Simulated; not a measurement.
Zinc-blende AlAs, treated with r²SCAN+rVV10 (plane waves, PAW).

Settings: plane-wave cutoff 560 eV, 10×10×10 k mesh, Fermi–Dirac smearing 0.01 eV, scalar-relativistic PAW data made under PBE.

Properties against volume:

```json
[
 {"V (Å³/atom)": "21.356", "P (GPa)": "5.46", "direct gap at Γ (eV)": "3.200", "smallest gap on the k mesh (eV)": "1.655"},
 {"V (Å³/atom)": "21.810", "P (GPa)": "3.45", "direct gap at Γ (eV)": "3.016", "smallest gap on the k mesh (eV)": "1.690"},
 {"V (Å³/atom)": "22.265", "P (GPa)": "1.63", "direct gap at Γ (eV)": "2.837", "smallest gap on the k mesh (eV)": "1.723"},
 {"V (Å³/atom)": "22.719", "P (GPa)": "0.00", "direct gap at Γ (eV)": "2.663", "smallest gap on the k mesh (eV)": "1.753"},
 {"V (Å³/atom)": "23.173", "P (GPa)": "-1.47", "direct gap at Γ (eV)": "2.495", "smallest gap on the k mesh (eV)": "1.782"},
 {"V (Å³/atom)": "23.628", "P (GPa)": "-2.80", "direct gap at Γ (eV)": "2.331", "smallest gap on the k mesh (eV)": "1.808"},
 {"V (Å³/atom)": "24.082", "P (GPa)": "-3.99", "direct gap at Γ (eV)": "2.173", "smallest gap on the k mesh (eV)": "1.833"}
]
```

The fundamental gap (1.75 eV at the equilibrium volume, with added k points) lies elsewhere than Γ–Γ.

Spin–orbit coupling is not included.
